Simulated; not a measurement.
# AlSiH (triplet): inputs that go wrong at scale of all distances = 1.296

2 inputs are run for AlSiH (triplet) as typed; the log has to tell whether the result can be used and what must change.

The runs use an electronic-structure code, Gaussian basis; the settings change from run to run.

## Step 1: What is computed

The geometry derives from a PBE0/def2-TZVP stationary point (not a proven minimum). All distances are scaled together.

3 atoms, charge 0, spin multiplicity 3.

Atoms are counted from 1 here; the program's logs count them from 0.

No contacts short enough for the rule that draws bonds.

## Step 2: Try 1

in.yaml

```yaml
crystal:
  periodic: [false, false, false]
  atoms:
    - {symbol: Si, position_ang: [0.000000, -0.046606, 1.510374]}
    - {symbol: Al, position_ang: [0.000000, -0.015284, -1.587443]}
    - {symbol: H, position_ang: [0.000000, 1.707769, 0.408799]}
basis:
  gaussian: {orbitals: STO-3G}
correlation: {active_space: {window: {electrons: 4, orbitals: 4}}}
magnetization: {spin_polarized: true, initial_magnetization: 2}
```

Started as:

```console
$ dft run in.yaml --threads 1 --pin off --events-out ev --progress --plain --max-ram 2393MiB
```

The program printed:

```text
Error: invalid value for `correlation.active_space`: it starts from restricted Hartree–Fock orbitals; set hamiltonian.xc: hf without magnetization.spin_polarized
```

It took 0.03 s on 1 thread of Arm Neoverse V1, shared host.

Diagnosis: The run was refused. An active space is asked on unrestricted orbitals. To mend it, drop spin_polarized: true.

## Step 3: Try 2

in.yaml

```yaml
crystal:
  periodic: [false, false, false]
  atoms:
    - {symbol: Si, position_ang: [0.000000, -0.046606, 1.510374]}
    - {symbol: Al, position_ang: [0.000000, -0.015284, -1.587443]}
    - {symbol: H, position_ang: [0.000000, 1.707769, 0.408799]}
basis:
  gaussian: {orbitals: STO-3G, point_charges: [{charge: 0.50, position_ang: [3.615, 0.456, 0.325]}]}
magnetization: {spin_polarized: false, initial_magnetization: 2}
correlation: {method: fic_mrcisd_q, electrons: outside_noble_gas, active_space: {window: {electrons: 4, orbitals: 4}, places: [1, 2]}}
scf: {omitted_lower_state_checks: [cluster_reference]}
```

Same command.

The program printed:

```text
Error: invalid value for `correlation.active_space`: name one of window, places and ras
```

Wall time 0.03 s (1 thread of Arm Neoverse V1, shared host).

Diagnosis: The run was refused. The active space is defined twice. Fix: keep one definition.

## Step 4: How the runs ended

| try | level | ended | cause | time |
| --- | --- | --- | --- | --- |
| 1 | CASSCF(4,4)/STO-3G | refused | an active space is asked on unrestricted orbitals | 0.03 s |
| 2 | MRCISD+Q(4,4)/STO-3G | refused | the active space is defined twice | 0.03 s |

2 refused.
